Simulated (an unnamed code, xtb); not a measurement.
# Relative energy of two isomers of C4H11N

Structure a is `CC(C)(C)N`, a singlet and structure b is `CC(C)CN`, a singlet. Both are isolated molecules in the gas phase, relaxed with PBE0-D3(BJ)/def2-SVP; the shapes shown needn't be the lowest conformers.

a (Å):

```tsv
atom	x (Å)	y (Å)	z (Å)
C	-1.3456	2.2408	0.0734
C	-1.4747	1.0218	0.9846
C	-0.0904	0.4516	1.2874
C	-2.1672	1.4239	2.2934
N	-2.2200	0.0007	0.2503
H	-0.8595	1.9588	-0.8719
H	-0.7559	3.0368	0.5528
H	-2.3379	2.6574	-0.1662
H	0.5400	1.1891	1.8069
H	0.4091	0.1511	0.3548
H	-0.1663	-0.4384	1.9338
H	-1.6002	2.1937	2.8413
H	-3.1736	1.8268	2.0932
H	-2.2787	0.5519	2.9584
H	-2.3427	-0.8237	0.8378
H	-3.1596	0.3409	0.0475
```

b (Å):

```xyz
16

C    -1.2412    2.8418    0.7034
C    -1.3301    1.3215    0.6832
C    -0.0335    0.6830    1.1641
C    -2.5406    0.8424    1.4983
N    -2.8163   -0.5771    1.5087
H    -0.4087    3.2075    0.0827
H    -1.0758    3.2109    1.7297
H    -2.1679    3.3054    0.3299
H    -1.4993    1.0016   -0.3638
H    -0.0857   -0.4162    1.1268
H     0.8230    0.9926    0.5458
H     0.1844    0.9747    2.2058
H    -3.4391    1.3670    1.1276
H    -2.4148    1.1773    2.5446
H    -2.0556   -1.0943    1.9430
H    -2.9026   -0.9325    0.5581
```

Q: Estimate E(b) − E(a) at the level CCSD(T)/def2-SVP + ΔMP2/def2-TZVPP.

A: Calculated at CCSD(T)/def2-SVP + ΔMP2/def2-TZVPP: E(b) − E(a) = +20.3 kJ/mol, so structure a lies lower.

How the difference moves with the method:

```tsv
level	geometry	E(b) − E(a) (kJ/mol)	departure from the last row (kJ/mol)	job, with rough time for the two
GFN2-xTB	GFN2-xTB	+15.4	−4.9	optimisation
HF/STO-3G	GFN2-xTB	+10.6	−9.7	single point, 0.28 s
r2SCAN-D4/def2-SVP	GFN2-xTB	+16.5	−3.8	single point, 2.3 s
PBE0-D3(BJ)/def2-SVP	PBE0-D3(BJ)/def2-SVP	+13.2	−7.1	optimisation, 25 s
HF/def2-SVP	PBE0-D3(BJ)/def2-SVP	+12.8	−7.5	part of the CCSD(T) run
MP2/def2-SVP	PBE0-D3(BJ)/def2-SVP	+21.8	+1.5	part of the CCSD(T) run
CCSD(T)/def2-SVP	PBE0-D3(BJ)/def2-SVP	+20.5	+0.2	single point
CCSD(T)/def2-SVP + ΔMP2/def2-TZVPP	PBE0-D3(BJ)/def2-SVP	+20.3		single point, 26 s
```

As drawn, both hold the same kinds of bond in the same numbers. Structure a has 3 methyl groups, b 2.

The levels shown agree on the order. The largest departure from CCSD(T)/def2-SVP + ΔMP2/def2-TZVPP is that of HF/STO-3G, 9.7 kJ/mol. The last row adds to CCSD(T) the change of the MP2 difference between the two basis sets, here −0.2 kJ/mol.

With harmonic frequencies from PBE0-D3(BJ)/def2-SVP (ideal gas, rigid rotor, one conformer each, 298.15 K, 1 atm): on the last row, ΔE + ΔZPE = +23.0, ΔH = +23.2, ΔG = +21.4 kJ/mol.

The correlated steps freeze 5 core orbitals. Mirror images aren't counted in ΔG. Run with the unnamed code, xtb 6.7.1; the last row on 2 threads of Intel(R) Xeon(R) 6975P-C (Granite Rapids) on a shared host.
